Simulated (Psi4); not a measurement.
# AlNH2Cl (SMILES [NH2][Al][Cl]) at ULRC-wPBE/aug-cc-pV(D+d)Z (ZORA, density fitting)

What is the energy change on altering one bond length of AlNH2Cl at ULRC-wPBE/aug-cc-pV(D+d)Z (ZORA, density fitting)? 

The results are computed with Psi4 1.11.

5 further runs of the same task are left out: 1 that didn't finish, 4 set aside as unsound or not needed.

## 1. The molecule

AlNH2Cl has 5 atoms, charge 0, and is taken as a doublet. As SMILES, `[NH2][Al][Cl]`. Geometry: relaxed at PBE0-D4/def2-TZVP. This is one conformer, not always the lowest.

Bond lengths: N1–Al2 1.765 Å, Al2–Cl3 2.116 Å, N1–H4 1.007 Å, N1–H5 1.009 Å. Angles: N1–Al2–Cl3 116.7°, Al2–N1–H4 124.9°, Al2–N1–H5 124.1°, H4–N1–H5 111.0°.

## 2. A single-point energy at ULRC-wPBE/aug-cc-pV(D+d)Z (ZORA, density fitting)

Input file calc.inp:

```
memory 1.6 GB

molecule system {
  0 2
  N     -0.549400     0.461700    -0.232000
  Al     0.402600    -0.291600     1.049100
  Cl     1.907000    -1.649700     0.440800
  H     -1.293600     1.123300    -0.083500
  H     -0.416600     0.282700    -1.215900
  units angstrom
}

set reference uks
set relativistic zora

E, wfn = energy('lrc-wpbe/aug-cc-pV(D+d)Z', return_wfn=True)
print_variables()
```

Launch:

```bash
$ psi4 calc.inp calc.out -n 1
```

calc.out:

```text
[...]
  Running in c1 symmetry.
[...]
  Nuclear repulsion =  119.524169334353630
[...]
  Multiplicity = 2
[...]
  Nalpha       = 20
  Nbeta        = 19
[...]
    Number of basis functions: 105
[...]
   @DF-UKS iter   1:  -760.87608403890181   -4.25143e-01   7.78349e-03 ADIIS/DIIS
[...]
   @DF-UKS iter   9:  -761.17440135578670   -2.09969e-07   8.17875e-07 DIIS
[...]
   @S^2 Observed:                7.522321000E-01
[...]
    Orbital Energies [Eh]
    ---------------------
    Alpha Occupied:
       1A   -101.644995     2A    -55.874614     3A    -14.170598
       4A     -9.404050     5A     -7.164719     6A     -7.159890
       7A     -7.159449     8A     -4.162135     9A     -2.745581
      10A     -2.743507    11A     -2.740238    12A     -0.936945
      13A     -0.905736    14A     -0.587264    15A     -0.554614
      16A     -0.478073    17A     -0.425087    18A     -0.421075
      19A     -0.370578    20A     -0.307472
    Alpha Virtual:
      21A      0.018789    22A      0.027682    23A      0.033928
      24A      0.043157    25A      0.052331    26A      0.069550
[...]
  @DF-UKS Final Energy:  -761.17440135578670
   => Energetics <=
    Nuclear Repulsion Energy =            119.5241693343536298
    One-Electron Energy =               -1289.4484961123184803
    Two-Electron Energy =                 456.8333804973502765
    DFT Exchange-Correlation Energy =     -48.0834550751722105
    Empirical Dispersion Energy =           0.0000000000000000
    VV10 Nonlocal Energy =                  0.0000000000000000
    Total Energy =                       -761.1744013557866992
[...]
 Multipole Moments:
 ------------------------------------------------------------------------------------
     Multipole            Electronic (a.u.)      Nuclear  (a.u.)        Total (a.u.)
 ------------------------------------------------------------------------------------
 L = 1.  Multiply by 2.5417464519 to convert [e a0] to [Debye]
 Dipole X            :          3.0626612           -3.7462745           -0.6836133
 Dipole Y            :         -2.5225508            3.1189524            0.5964016
 Dipole Z            :          2.5620356           -2.6086102           -0.0465746
 Magnitude           :                                                    0.9084003
[...]
```

Run time: 24 s. Hardware: 1 thread of Intel Xeon Platinum 8488C (Sapphire Rapids), shared host; peak memory 0.79 GiB.

## 3. The distorted shape at the same level

Input file job.in:

```
memory 1600 MB

molecule m {
  0 2
  N     -1.977385     1.591638    -2.153630
  Al     0.402600    -0.291600     1.049100
  Cl     1.907000    -1.649700     0.440800
  H     -2.721585     2.253238    -2.005130
  H     -1.844585     1.412638    -3.137530
}

set reference uks
set relativistic zora

energy('lrc-wpbe/aug-cc-pV(D+d)Z')
```

Launch:

```bash
$ psi4 -n 1 job.in job.out
```

job.out:

```text
[...]
  Running in c1 symmetry.
[...]
  Nuclear repulsion =   90.521504962332969
[...]
  Multiplicity = 2
[...]
  Nalpha       = 20
  Nbeta        = 19
[...]
    Number of basis functions: 105
[...]
   @DF-UKS iter   1:  -760.45522287746201   -4.74172e-01   8.76038e-03 DIIS/ADIIS
[...]
   @DF-UKS iter  14:  -761.07362528410454   -6.11789e-07   8.91879e-07 DIIS
[...]
   @S^2 Observed:                7.529023247E-01
[...]
    Orbital Energies [Eh]
    ---------------------
    Alpha Occupied:
       1A   -101.638213     2A    -55.867772     3A    -14.221446
       4A     -9.398125     5A     -7.156801     6A     -7.154532
       7A     -7.154489     8A     -4.152153     9A     -2.734532
      10A     -2.734503    11A     -2.730137    12A     -0.959979
      13A     -0.901535    14A     -0.596312    15A     -0.501438
      16A     -0.425386    17A     -0.423705    18A     -0.418948
      19A     -0.418695    20A     -0.323915
    Alpha Virtual:
      21A      0.008231    22A      0.011481    23A      0.030376
      24A      0.038109    25A      0.052387    26A      0.054777
[...]
  @DF-UKS Final Energy:  -761.07362528410454
   => Energetics <=
    Nuclear Repulsion Energy =             90.5215049623329691
    One-Electron Energy =               -1231.5610698412351667
    Two-Electron Energy =                 427.9256340311754911
    DFT Exchange-Correlation Energy =     -47.9596944363777880
    Empirical Dispersion Energy =           0.0000000000000000
    VV10 Nonlocal Energy =                  0.0000000000000000
    Total Energy =                       -761.0736252841045371
[...]
 Multipole Moments:
 ------------------------------------------------------------------------------------
     Multipole            Electronic (a.u.)      Nuclear  (a.u.)        Total (a.u.)
 ------------------------------------------------------------------------------------
 L = 1.  Multiply by 2.5417464519 to convert [e a0] to [Debye]
 Dipole X            :          5.5867259           -6.4109502           -0.8242243
 Dipole Y            :         -4.5334557            5.2274608            0.6940051
 Dipole Z            :          5.7450415           -6.1944468           -0.4494053
 Magnitude           :                                                    1.1674562
[...]
```

Run time: 22 s. Hardware: 1 thread of Intel Xeon Platinum 8488C (Sapphire Rapids), shared host; peak memory 0.75 GiB.

## 4. Outcome

Level: ULRC-wPBE/aug-cc-pV(D+d)Z (ZORA, density fitting).

| quantity | value |
| --- | --- |
| first shape: total energy | -761.17440 Eh |
| first shape: dipole moment | 2.31 D |
| first shape: HOMO energy (highest over α and β) | -8.37 eV |
| first shape: LUMO energy (lowest over α and β) | -0.87 eV |
| first shape: ⟨S²⟩ | 0.752 |
| distorted shape: total energy | -761.07363 Eh |
| distorted shape: dipole moment | 2.97 D |
| distorted shape: HOMO energy (highest over α and β) | -8.81 eV |
| distorted shape: LUMO energy (lowest over α and β) | -1.07 eV |
| distorted shape: ⟨S²⟩ | 0.753 |
| energy change with the N1–Al2 bond stretched from 1.765 to 4.412 Å | 2.742 eV |

With the N1–Al2 bond stretched from 1.765 to 4.412 Å the energy rises by 2.74 eV (63 kcal/mol). The first shape isn't relaxed at this level, so the change isn't measured from a minimum.
